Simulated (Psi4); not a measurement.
**SiH3F (SMILES F[SiH3]): CAM-B3LYP/def2-TZVPP**

What is the energy change on altering one bond length of SiH3F at CAM-B3LYP/def2-TZVPP? 

Program for the calculation: Psi4 1.11.

4 further runs of the same task are left out: 4 set aside as unsound or not needed.

### 1 Starting point

The species is SiH3F (5 atoms), meant as a singlet with charge 0. As SMILES, `F[SiH3]`. The coordinates come from a PBE0-D4/def2-TZVP relaxation.

Bond lengths: F1–Si2 1.600 Å, Si2–H3 1.482 Å, Si2–H4 1.482 Å, Si2–H5 1.482 Å. Angles: F1–Si2–H3 108.3°, F1–Si2–H4 108.3°, F1–Si2–H5 108.3°, H3–Si2–H4 110.6°, H3–Si2–H5 110.6°, H4–Si2–H5 110.6°.

### 2 A single-point energy at CAM-B3LYP/def2-TZVPP

File fh3si.xyz:

```xyz
5
FH3Si
F     -1.274600     0.162800     0.858000
Si     0.043300    -0.019300    -0.030700
H     -0.367800    -0.192600    -1.443700
H      0.768600    -1.217900     0.451600
H      0.880500     1.193400     0.123400
```

File fh3si.py:

```python
import psi4

psi4.set_memory('1600 MB')
psi4.set_num_threads(1)
psi4.set_output_file('fh3si.out', False)

with open('fh3si.xyz') as f:
    atoms = ''.join(f.readlines()[2:])
m = psi4.geometry('0 1\n' + atoms + 'symmetry c1')

options = {'basis': 'def2-TZVPP', 'reference': 'rks', 'puream': True, 'e_convergence': 1e-09, 'd_convergence': 1e-08, 'scf_type': 'pk', 'dft_radial_points': 99, 'dft_spherical_points': 590}
psi4.set_options(options)

energy_value, wavefunction = psi4.energy('CAM-B3LYP', molecule=m, return_wfn=True)
psi4.oeprop(wavefunction, 'DIPOLE', 'WIBERG_LOWDIN_INDICES', 'MAYER_INDICES', title='CAM-B3LYP')
print(f'CAM-B3LYP energy: {energy_value:.10f} Eh')
```

On the command line:

```
$ python fh3si.py
```

fh3si.out:

```text
[...]
  Running in c1 symmetry.
[...]
  Nuclear repulsion =   63.042807224251995
[...]
  Multiplicity = 1
[...]
  Nalpha       = 13
  Nbeta        = 13
[...]
    Number of basis functions: 115
[...]
   @RKS iter   1:  -391.17498360769986   -4.77430e-01   3.83975e-03 DIIS/ADIIS
[...]
   @RKS iter  10:  -391.22853898876474   -8.52651e-13   1.30689e-09 DIIS
[...]
    Orbital Energies [Eh]
    ---------------------
    Doubly Occupied:
       1A    -66.222506     2A    -24.748336     3A     -5.383022
       4A     -3.743430     5A     -3.740277     6A     -3.740277
       7A     -1.270122     8A     -0.644623     9A     -0.529359
      10A     -0.525839    11A     -0.525838    12A     -0.412970
      13A     -0.412956
[...]
  @RKS Final Energy:  -391.22853898876474
   => Energetics <=
    Nuclear Repulsion Energy =             63.0428072242519946
    One-Electron Energy =                -667.8808782387616247
    Two-Electron Energy =                 238.0704669453795930
    DFT Exchange-Correlation Energy =     -24.4609349196347274
    Empirical Dispersion Energy =           0.0000000000000000
    VV10 Nonlocal Energy =                  0.0000000000000000
    Total Energy =                       -391.2285389887647398
[...]
 Multipole Moments:
 ------------------------------------------------------------------------------------
     Multipole            Electronic (a.u.)      Nuclear  (a.u.)        Total (a.u.)
 ------------------------------------------------------------------------------------
 L = 1.  Multiply by 2.5417464519 to convert [e a0] to [Debye]
 Dipole X            :         -2.8000851            3.2256518            0.4255666
 Dipole Y            :          0.3870496           -0.4457978           -0.0587481
 Dipole Z            :          1.8884382           -2.1753133           -0.2868751
 Magnitude           :                                                    0.5165807
[...]
```

The script printed:

```text
CAM-B3LYP energy: -391.2285389888 Eh
```

It took 24 s on 1 thread of Intel Xeon at 2.80GHz (Skylake/Cascade Lake), shared host; peak memory 0.84 GiB.

### 3 The distorted shape: energy and forces at CAM-B3LYP/def2-TZVPP

File job.py:

```python
import psi4

psi4.set_memory('1600 MB')
psi4.set_num_threads(1)
psi4.set_output_file('output.dat', False)

molecule = psi4.geometry("""
0 1
F     -0.781271     0.370764     2.553632
Si     0.536629     0.188664     1.664932
H     -0.367800    -0.192600    -1.443700
H      1.261929    -1.009936     2.147232
H      1.373829     1.401364     1.819032
symmetry c1
no_reorient
no_com
""")

psi4.set_options({
    'basis': 'def2-TZVPP',
    'puream': True,
    'e_convergence': 1e-09,
    'd_convergence': 1e-08,
    'scf_type': 'pk',
    'dft_radial_points': 99,
    'dft_spherical_points': 590,
})

E = psi4.gradient('cam-b3lyp', molecule=molecule)
print('gradient / Eh bohr^-1')
print(E.np.round(6))
```

On the command line:

```
$ python job.py
```

output.dat:

```text
[...]
  Running in c1 symmetry.
[...]
  Nuclear repulsion =   59.412045461755035
[...]
  Multiplicity = 1
[...]
  Nalpha       = 13
  Nbeta        = 13
[...]
    Number of basis functions: 115
[...]
   @RKS iter   1:  -390.97730780362514   -5.04555e-01   3.94914e-03 DIIS/ADIIS
[...]
   @RKS iter  11:  -391.05001395751577   -5.11591e-12   2.75008e-09 DIIS
[...]
    Orbital Energies [Eh]
    ---------------------
    Doubly Occupied:
       1A    -66.288275     2A    -24.784923     3A     -5.443300
       4A     -3.803863     5A     -3.802130     6A     -3.799251
       7A     -1.303347     8A     -0.665377     9A     -0.559347
      10A     -0.557621    11A     -0.541066    12A     -0.446089
      13A     -0.286310
[...]
  @RKS Final Energy:  -391.05001395751577
   => Energetics <=
    Nuclear Repulsion Energy =             59.4120454617550351
    One-Electron Energy =                -659.5890124068557725
    Two-Electron Energy =                 233.4472238170313290
    DFT Exchange-Correlation Energy =     -24.3202708294463967
    Empirical Dispersion Energy =           0.0000000000000000
    VV10 Nonlocal Energy =                  0.0000000000000000
    Total Energy =                       -391.0500139575157732
[...]
 Multipole Moments:
 ------------------------------------------------------------------------------------
     Multipole            Electronic (a.u.)      Nuclear  (a.u.)        Total (a.u.)
 ------------------------------------------------------------------------------------
 L = 1.  Multiply by 2.5417464519 to convert [e a0] to [Debye]
 Dipole X            :         -4.4513159            5.1954713            0.7441554
 Dipole Y            :        -11.5999741           11.6728383            0.0728642
 Dipole Z            :        -91.4570796           92.2456580            0.7885784
 Magnitude           :                                                    1.0867071
[...]
  -Total Gradient:
     Atom            X                  Y                   Z
    ------   -----------------  -----------------  -----------------
       1       -0.006712491686     0.001518946455     0.008880610926
       2        0.009012290712     0.001484668976     0.013935553555
       3       -0.010339630203    -0.004223149477    -0.034540000229
       4        0.004030612357     0.000609512094     0.005869040238
       5        0.004030299201     0.000610887679     0.005868334454
[...]
```

On the terminal:

```text
gradient / Eh bohr^-1
[[-0.006712  0.001519  0.008881]
 [ 0.009012  0.001485  0.013936]
 [-0.01034  -0.004223 -0.03454 ]
 [ 0.004031  0.00061   0.005869]
 [ 0.00403   0.000611  0.005868]]
```

Wall time 39 s (1 thread of Intel Xeon at 2.80GHz (Skylake/Cascade Lake), shared host); peak memory 0.84 GiB.

### 4 What came out

At CAM-B3LYP/def2-TZVPP:

| quantity | value |
| --- | --- |
| first shape: total energy | -391.22854 Eh |
| first shape: dipole moment | 1.31 D |
| first shape: HOMO energy | -11.24 eV |
| first shape: LUMO energy | 0.82 eV |
| first shape: HOMO–LUMO gap | 12.06 eV |
| distorted shape: total energy | -391.05001 Eh |
| distorted shape: dipole moment | 2.76 D |
| distorted shape: HOMO energy | -7.79 eV |
| distorted shape: LUMO energy | -2.97 eV |
| distorted shape: HOMO–LUMO gap | 4.82 eV |
| distorted shape: largest force on an atom | 1.867 eV/Å |
| energy change with the Si2–H3 bond stretched from 1.482 to 3.260 Å | 4.858 eV |

**Reading.** With the Si2–H3 bond stretched from 1.482 to 3.260 Å the energy rises by 4.86 eV (469 kJ/mol). The first shape isn't relaxed at this level, so the change isn't measured from a minimum. A restricted reference can't describe the breaking bond well at this length.
